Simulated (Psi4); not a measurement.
# C4H7ClO (2-chloroethyl vinyl ether) at wB97X-V/6-31G(d) (spherical functions)

What is the vertical singlet–triplet gap of C4H7ClO (2-chloroethyl vinyl ether) at wB97X-V/6-31G* (spherical functions)? The job is set up through an ASE script.

The results are computed with Psi4 1.11.

## (1) The molecule

C4H7ClO: 13 atoms, total charge 0, spin state singlet. As SMILES, `C=COCCCl`. The shape is that of a PBE0-D4/def2-TZVP optimisation. This is one conformer, not always the lowest.

Bond lengths: C1–C2 1.328 Å, C2–O3 1.347 Å, O3–C4 1.410 Å, C4–C5 1.508 Å, C5–Cl6 1.776 Å, C1–H7 1.081 Å, C1–H8 1.081 Å, C2–H9 1.084 Å, C4–H10 1.096 Å, C4–H11 1.096 Å, C5–H12 1.089 Å, C5–H13 1.089 Å. Some angles: C1–C2–O3 127.8°, C2–O3–C4 116.6°, O3–C4–C5 106.6°, C4–C5–Cl6 109.5°, C1–C2–H9 122.1°, O3–C2–H9 110.1°, C2–C1–H7 118.6°, C2–C1–H8 123.7°, O3–C4–H10 110.5°, O3–C4–H11 110.5°.

## (2) The energy at wB97X-V/6-31G(d) (spherical functions)

File c4h7clo.xyz:

```xyz
13
C4H7ClO
C      2.153940    -0.238330     0.567060
C      1.519120     0.786680     0.009150
O      0.213470     0.874840    -0.311790
C     -0.584410    -0.251350    -0.024760
C     -1.985660     0.087550    -0.468600
Cl    -3.061190    -1.287150    -0.140360
H      3.213270    -0.147440     0.761250
H      1.670210    -1.165790     0.841020
H      2.030720     1.705690    -0.254990
H     -0.564450    -0.472190     1.048720
H     -0.213600    -1.131510    -0.562690
H     -2.371250     0.949260     0.073940
H     -2.020180     0.289730    -1.537940
```

File c4h7clo_ase.py:

```python
import numpy as np
from ase.calculators.psi4 import Psi4
from ase.io import read

a = read('c4h7clo.xyz')
calc = Psi4(atoms=a, method='wb97x-v', basis='6-31G*', memory='2200MB', num_threads=1, charge=0, multiplicity=1, label='c4h7clo', reference='rks')
calc.psi4.set_options({'puream': True, 'e_convergence': 1e-09, 'd_convergence': 1e-08, 'scf_type': 'pk', 'dft_radial_points': 99, 'dft_spherical_points': 590})
a.calc = calc

print(f'energy: {a.get_potential_energy():.6f} eV')
```

Started as:

```
$ python c4h7clo_ase.py
```

c4h7clo.dat:

```text
[...]
  Running in c1 symmetry.
[...]
  Nuclear repulsion =  277.781626051596788
[...]
  Multiplicity = 1
[...]
  Nalpha       = 28
  Nbeta        = 28
[...]
    Number of basis functions: 102
[...]
   @RKS iter   1:  -691.75287646687536   -5.87213e-01   4.46580e-03 ADIIS/DIIS
[...]
   @RKS iter  12:  -691.86506056250255   -5.22959e-12   6.71835e-09 DIIS
[...]
    Orbital Energies [Eh]
    ---------------------
    Doubly Occupied:
       1A   -101.509367     2A    -19.269772     3A    -10.344773
       4A    -10.341976     5A    -10.337627     6A    -10.261998
       7A     -9.553027     8A     -7.309276     9A     -7.298808
      10A     -7.298611    11A     -1.212274    12A     -1.005304
      13A     -0.906461    14A     -0.858138    15A     -0.767961
      16A     -0.699545    17A     -0.629282    18A     -0.627704
      19A     -0.595623    20A     -0.541657    21A     -0.531128
      22A     -0.519733    23A     -0.486470    24A     -0.452300
      25A     -0.451651    26A     -0.408486    27A     -0.405429
      28A     -0.332243
[...]
  @RKS Final Energy:  -691.86506056250255
   => Energetics <=
    Nuclear Repulsion Energy =            277.7816260515967883
    One-Electron Energy =               -1499.7736461931258418
    Two-Electron Energy =                 573.9587250153962259
    DFT Exchange-Correlation Energy =     -44.0531231396117633
    Empirical Dispersion Energy =           0.0000000000000000
    VV10 Nonlocal Energy =                  0.2213577032421371
    Total Energy =                       -691.8650605625025491
[...]
 Multipole Moments:
 ------------------------------------------------------------------------------------
     Multipole            Electronic (a.u.)      Nuclear  (a.u.)        Total (a.u.)
 ------------------------------------------------------------------------------------
 L = 1.  Multiply by 2.5417464519 to convert [e a0] to [Debye]
 Dipole X            :         -8.7583460            9.1640743            0.4057283
 Dipole Y            :         -2.3125842            2.6145007            0.3019166
 Dipole Z            :         -0.9627943            0.9278683           -0.0349259
 Magnitude           :                                                    0.5069407
[...]
```

Standard output:

```text
energy: -18826.607240 eV
```

It took 10 min on 1 thread of Intel Xeon Platinum 8259CL at 2.50GHz (Skylake/Cascade Lake), shared host; peak memory 1.1 GiB.

## (3) The triplet

c4h7clo.xyz is that of step 2.

File c4h7clo_ase.py:

```python
import numpy as np
from ase.calculators.psi4 import Psi4
from ase.io import read

mol = read('c4h7clo.xyz')
calc = Psi4(atoms=mol, method='wb97x-v', basis='6-31G*', memory='2200MB', num_threads=1, charge=0, multiplicity=3, label='psi4-calc', reference='uks')
calc.psi4.set_options({'puream': True, 'e_convergence': 1e-09, 'd_convergence': 1e-08, 'scf_type': 'pk', 'dft_radial_points': 99, 'dft_spherical_points': 590, 'maxiter': 100})
mol.calc = calc

print(f'energy: {mol.get_potential_energy():.6f} eV')
```

Started as:

```
$ python c4h7clo_ase.py
```

psi4-calc.dat:

```text
[...]
  Running in c1 symmetry.
[...]
  Nuclear repulsion =  277.781626051596788
[...]
  Multiplicity = 3
[...]
  Nalpha       = 29
  Nbeta        = 27
[...]
    Number of basis functions: 102
[...]
   @UKS iter   1:  -691.54419528624044   -3.78532e-01   4.53532e-03 ADIIS/DIIS
[...]
   @UKS iter  15:  -691.69217680352301   -1.81899e-12   5.69453e-09 DIIS
[...]
   @S^2 Observed:                2.005773778E+00
[...]
    Orbital Energies [Eh]
    ---------------------
    Alpha Occupied:
       1A   -101.510953     2A    -19.281046     3A    -10.347913
       4A    -10.343857     5A    -10.293738     6A    -10.274769
       7A     -9.554620     8A     -7.310863     9A     -7.300400
      10A     -7.300206    11A     -1.218864    12A     -1.007142
      13A     -0.922022    14A     -0.871900    15A     -0.769984
      16A     -0.707388    17A     -0.634758    18A     -0.631319
      19A     -0.605930    20A     -0.552802    21A     -0.534656
      22A     -0.524807    23A     -0.488792    24A     -0.472396
      25A     -0.456696    26A     -0.410135    27A     -0.407314
      28A     -0.394310    29A     -0.162390
    Alpha Virtual:
[...]
  @UKS Final Energy:  -691.69217680352301
   => Energetics <=
    Nuclear Repulsion Energy =            277.7816260515967883
    One-Electron Energy =               -1499.5396762596353710
    Two-Electron Energy =                 573.9294879570325065
    DFT Exchange-Correlation Energy =     -44.0850843217347546
    Empirical Dispersion Energy =           0.0000000000000000
    VV10 Nonlocal Energy =                  0.2214697692178381
    Total Energy =                       -691.6921768035230116
  UHF NO Occupations:
  HONO-2 :   27  A 1.9988797
  HONO-1 :   28  A 1.0000000
[...]
 Multipole Moments:
 ------------------------------------------------------------------------------------
     Multipole            Electronic (a.u.)      Nuclear  (a.u.)        Total (a.u.)
 ------------------------------------------------------------------------------------
 L = 1.  Multiply by 2.5417464519 to convert [e a0] to [Debye]
 Dipole X            :         -8.8183017            9.1640743            0.3457726
 Dipole Y            :         -2.5080486            2.6145007            0.1064521
 Dipole Z            :         -0.8958318            0.9278683            0.0320365
 Magnitude           :                                                    0.3632040
[...]
```

On the terminal:

```text
energy: -18821.902833 eV
```

Wall time 13 min (1 thread of Intel Xeon Platinum 8259CL at 2.50GHz (Skylake/Cascade Lake), shared host); peak memory 1.2 GiB.

## (4) Results

At wB97X-V/6-31G* (spherical functions):

| quantity | value |
| --- | --- |
| singlet: total energy | -691.86506 Eh |
| singlet: dipole moment | 1.29 D |
| singlet: HOMO energy | -9.04 eV |
| singlet: LUMO energy | 3.42 eV |
| singlet: HOMO–LUMO gap | 12.46 eV |
| triplet: total energy | -691.69218 Eh |
| triplet: dipole moment | 0.92 D |
| triplet: HOMO energy (highest over α and β) | -4.42 eV |
| triplet: LUMO energy (lowest over α and β) | -1.10 eV |
| triplet: ⟨S²⟩ | 2.006 |
| vertical energy of the triplet above the singlet | 4.704 eV |

In words: At this shape the triplet lies 4.70 eV (108 kcal/mol) above the singlet.
